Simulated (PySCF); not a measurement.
# NClO (nitrosyl chloride) at 4 levels

We compute a comparison of 4 runs (HF/STO-3G, BHLYP/cc-pVTZ, CAM-B3LYP/cc-pVTZ, wB97X/cc-pVTZ) of NClO (nitrosyl chloride). The job is set up through a Python script.

The calculation is run with PySCF 2.14.0.

11 further runs of the same task are left out: 9 that didn't finish, 2 set aside as unsound or not needed.

## Step 1: The molecule

NClO has 3 atoms, charge 0, and is taken as a singlet. SMILES: `O=NCl`. The N2–Cl3 distance was set to 4.276 Å, away from the relaxed value. At this shape a bond of the SMILES string is far longer than usual.

Bond lengths: O1–N2 1.127 Å.

## Step 2: A single-point energy at HF/STO-3G (run 1)

The input, input.py:

```python
from pyscf import gto, scf

mol = gto.M(
    atom='''
O        2.325071      -2.183235       1.044510
N        1.377041      -2.444455       0.494790
Cl      -1.052130       0.937900      -0.478040
''',
    max_memory=1860,
    verbose=3,
    basis='sto-3g',
    charge=0,
)

myscf = scf.RHF(mol)
myscf.conv_tol = 1e-10
myscf.kernel()
if not myscf.converged:
    myscf = myscf.newton().run(myscf.mo_coeff, myscf.mo_occ)

e_tot = myscf.e_tot
print(f'total energy: {e_tot:.8f} hartree')
```

Run with:

```console
$ OMP_NUM_THREADS=1 python input.py
```

The log of the run:

```text
converged SCF energy = -581.871366859195
total energy: -581.87136686 hartree
```

Wall time 0.72 s (1 thread of Arm Neoverse V1, shared host); peak memory 0.099 GiB.

## Step 3: A single-point energy at BHLYP/cc-pVTZ (run 2)

The input, job.py:

```python
from pyscf import gto, dft

system = gto.M(
    atom=[
    ('O', (2.325071, -2.183235, 1.044510)),
    ('N', (1.377041, -2.444455, 0.494790)),
    ('Cl', (-1.052130, 0.937900, -0.478040)),
],
    spin=0,
    charge=0,
    max_memory=1860,
    basis='cc-pvtz',
    verbose=4,
)

mf = dft.RKS(system, xc='bhandhlyp')
mf.grids.level = 5
mf.conv_tol = 1e-10
mf.kernel()
if not mf.converged:
    mf = mf.newton().run(mf.mo_coeff, mf.mo_occ)

e_final = mf.e_tot
print(f'total energy: {e_final:.8f} hartree')
```

Run with:

```console
$ OMP_NUM_THREADS=1 python job.py
```

The log of the run:

```text
PySCF version 2.14.0

[INPUT] num. atoms = 3
[INPUT] num. electrons = 32
[INPUT] charge = 0
[INPUT] spin (= nelec alpha-beta = 2S) = 0
[INPUT] symmetry False subgroup None
[INPUT] Mole.unit = angstrom
[INPUT] Symbol           X                Y                Z      unit          X                Y                Z       unit  Magmom
[INPUT]  1 O      2.325071000000  -2.183235000000   1.044510000000 AA    4.393747410169  -4.125716215565   1.973837834369 Bohr   0.0
[INPUT]  2 N      1.377041000000  -2.444455000000   0.494790000000 AA    2.602230352297  -4.619350473824   0.935017589174 Bohr   0.0
[INPUT]  3 Cl    -1.052130000000   0.937900000000  -0.478040000000 AA   -1.988237547439   1.772374132230  -0.903364676587 Bohr   0.0

nuclear repulsion = 55.8866607852632
number of shells = 27
number of NR pGTOs = 143
number of NR cGTOs = 94
basis = cc-pvtz
ecp = {}

[... 74 lines left out ...]
converged SCF energy = -589.96370613901
total energy: -589.96370614 hartree
```

Wall time 35 s (1 thread of Arm Neoverse V1, shared host); peak memory 0.45 GiB.

## Step 4: A single-point energy at CAM-B3LYP/cc-pVTZ (run 3)

The input, start.xyz:

```xyz
3

O      2.325071    -2.183235     1.044510
N      1.377041    -2.444455     0.494790
Cl    -1.052130     0.937900    -0.478040
```

The input, run.py:

```python
from pyscf import gto, dft

mol = gto.M(
    atom='start.xyz',
    max_memory=1860,
    charge=0,
    verbose=3,
    basis='cc-pvtz',
)

ks = dft.RKS(mol, xc='cam-b3lyp')
ks.grids.level = 5
ks.conv_tol = 1e-10
ks.kernel()
if not ks.converged:
    ks = ks.newton().run(ks.mo_coeff, ks.mo_occ)

energy = ks.e_tot
print('E(%s) = %.9f' % ('CAM-B3LYP', energy))
```

Run with:

```console
$ OMP_NUM_THREADS=1 python run.py
```

The log of the run:

```text
SCF not converged.
SCF energy = -589.820835971348
converged SCF energy = -590.013337732716
E(CAM-B3LYP) = -590.013337733
```

Wall time 2.2 min (1 thread of Arm Neoverse V1, shared host); peak memory 0.54 GiB.

## Step 5: The energy at wB97X/cc-pVTZ (run 4)

The input, input.py:

```python
from pyscf import gto, dft

mol = gto.M(
    atom='O 2.325071 -2.183235 1.044510; N 1.377041 -2.444455 0.494790; Cl -1.052130 0.937900 -0.478040',
    verbose=4,
    basis='cc-pvtz',
    max_memory=1860,
)

calc0 = dft.RKS(mol)
calc0.xc = 'wb97x'
calc0.conv_tol = 1e-10
calc0.grids.level = 5
calc0.kernel()
if not calc0.converged:
    calc0 = calc0.newton().run(calc0.mo_coeff, calc0.mo_occ)

etot = calc0.e_tot
print('E(%s) = %.9f' % ('WB97X', etot))
```

Run with:

```console
$ OMP_NUM_THREADS=1 python input.py
```

The log of the run:

```text
PySCF version 2.14.0

[INPUT] num. atoms = 3
[INPUT] num. electrons = 32
[INPUT] charge = 0
[INPUT] spin (= nelec alpha-beta = 2S) = 0
[INPUT] symmetry False subgroup None
[INPUT] Mole.unit = angstrom
[INPUT] Symbol           X                Y                Z      unit          X                Y                Z       unit  Magmom
[INPUT]  1 O      2.325071000000  -2.183235000000   1.044510000000 AA    4.393747410169  -4.125716215565   1.973837834369 Bohr   0.0
[INPUT]  2 N      1.377041000000  -2.444455000000   0.494790000000 AA    2.602230352297  -4.619350473824   0.935017589174 Bohr   0.0
[INPUT]  3 Cl    -1.052130000000   0.937900000000  -0.478040000000 AA   -1.988237547439   1.772374132230  -0.903364676587 Bohr   0.0

nuclear repulsion = 55.8866607852632
number of shells = 27
number of NR pGTOs = 143
number of NR cGTOs = 94
basis = cc-pvtz
ecp = {}

[... 98 lines left out ...]
converged SCF energy = -589.986127299584
E(WB97X) = -589.986127300
```

It took 36 s on 1 thread of Arm Neoverse V1, shared host; peak memory 0.46 GiB.

## Step 6: All runs side by side

| run | level | integration grid | energy (Eh) | dipole moment (D) | HOMO energy (eV) | LUMO energy (eV) | wall time |
| --- | --- | --- | --- | --- | --- | --- | --- |
| 1 | HF/STO-3G | – | -581.871367 | 10.13 | -4.83 | -1.65 | 0.72 s |
| 2 | BHLYP/cc-pVTZ | 5 | -589.963706 | 9.69 | -7.53 | -5.62 | 35 s |
| 3 | CAM-B3LYP/cc-pVTZ | 5 | -590.013338 | 9.44 | -7.84 | -5.44 | 2.2 min |
| 4 | wB97X/cc-pVTZ | 5 | -589.986127 | 12.32 | -8.17 | -4.95 | 36 s |

## Step 7: Summary of results

| quantity | value |
| --- | --- |
| run 4: total energy | -589.98613 Eh |
| run 4: dipole moment | 12.32 D |
| run 4: HOMO energy | -8.17 eV |
| run 4: LUMO energy | -4.95 eV |
| run 4: HOMO–LUMO gap | 3.22 eV |

The dipole moment (its size) runs from 9.44 D (CAM-B3LYP/cc-pVTZ) to 12.32 D (wB97X/cc-pVTZ). The HOMO–LUMO gap runs from 1.91 eV (BHLYP/cc-pVTZ) to 3.22 eV (wB97X/cc-pVTZ). Totals of different functionals can't be ranked against each other. In run 1 the basis is minimal, so the values are rough. In runs 1, 2, 3, 4 a closed-shell determinant meets a far-stretched bond, which it describes badly. All runs together took 3.4 min, the longest 2.2 min.
